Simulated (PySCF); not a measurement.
Input and output of an EPR job on `[CH2][C@]1(F)C=CC1` [radical].

Level of theory: PySCF, UKS B3LYP, pcH-1 on C F H, non-relativistic, mean-field spin-orbit, GIAO.

Input of the driver that calls PySCF (job settings, then Cartesian coordinates in Å):

```
{"job": {"kind": "epr", "basis": "pcH-1"}, "charge": 0, "multiplicity": 2}
C      1.6125     0.0894    -0.6002
C      0.5194     0.1278     0.3518
F      0.9605     0.5608     1.5876
C     -0.3585    -1.1267     0.4401
C     -1.4577    -0.5033     0.0353
C     -0.8136     0.8478    -0.0842
H      2.6183     0.2530    -0.2708
H      1.4155    -0.1756    -1.6186
H     -0.0970    -2.1299     0.7157
H     -2.4672    -0.8183    -0.1530
H     -0.7916     1.2909    -1.0776
H     -1.1394     1.5835     0.6479
```

The self-consistent field part of the output:

```
UKS, coarse grid
  cycle   1  E = -293.81662561  |g| = 4.02e-01
  cycle   2  E = -293.78310207  |g| = 5.53e-01
  cycle   3  E = -293.87691838  |g| = 6.32e-02
  cycle   4  E = -293.87824450  |g| = 2.87e-02
  cycle   5  E = -293.87861319  |g| = 5.33e-03
  cycle   6  E = -293.87862490  |g| = 3.46e-03
  cycle   7  E = -293.87863162  |g| = 1.24e-03
  cycle   8  E = -293.87863235  |g| = 7.95e-04
UKS, final grid
  cycle   1  E = -293.87863646  |g| = 1.41e-03
  cycle   2  E = -293.87863390  |g| = 2.66e-03
  cycle   3  E = -293.87863747  |g| = 1.74e-04
  cycle   4  E = -293.87863748  |g| = 2.60e-05
  cycle   5  E = -293.87863748  |g| = 2.04e-05
E = -293.87863748 Eh   <S^2> = 0.7538 (exact 0.7500)
```

Task: What follows in the output?

Result: 
```
g shifts (ppm)      1          2          3
  rmc          -144       -144       -144
  gc              6         40         27
  oz_so         -41        423        542
  total        -179        320        426
hyperfine (MHz)  atom isotope    a_iso     a_fc   dipolar eigenvalues
    0   13C      84.39      84.39    -79.56    -78.89    158.45
    1   13C     -41.94     -41.94     -2.11     -1.05      3.16
    2   19F      -9.78      -9.78     -8.77     -4.11     12.87
    3   13C      85.21      85.21     -6.55     -6.00     12.56
    4   13C      -2.70      -2.70     -2.32     -0.28      2.60
    5   13C      70.74      70.74     -6.60     -5.71     12.31
    6    1H     -63.50     -63.50    -38.67      0.04     38.63
    7    1H     -61.17     -61.17    -37.99     -0.61     38.61
    8    1H       0.23       0.23     -4.51     -1.73      6.25
    9    1H      -2.00      -2.00     -1.93     -0.97      2.90
   10    1H      -2.43      -2.43     -5.81     -1.90      7.71
   11    1H      12.32      12.32     -3.53     -1.57      5.10
```

The program numbers atoms from 0. The g shifts stand along the tensor's principal axes 1 to 3: rmc is the relativistic mass correction, gc the gauge correction, oz_so the orbital-Zeeman/spin–orbit term. a_fc is the Fermi-contact part of a_iso, which also holds a spin–orbit part where one was computed. The run used 210 basis functions and 13 SCF iterations in all.

On Arm Neoverse N1, one thread, shared host, this took 48 s (with the writing of density and orbital grids) and 0.84 GiB of memory at its peak.

Task: Where does the spin sit (Mulliken spin populations, atoms from 0)?

Result: 0 C +1.05, 1 C -0.08, 5 C +0.05, 3 C +0.05, 6 H -0.05, 7 H -0.04, 4 C +0.02, 11 H +0.01. Over all atoms they add up to 1.

Geometry: GFN2-xTB, one conformer, isolated molecule.
Labels such as C1 count atoms from 1, the log's own numbers from 0.
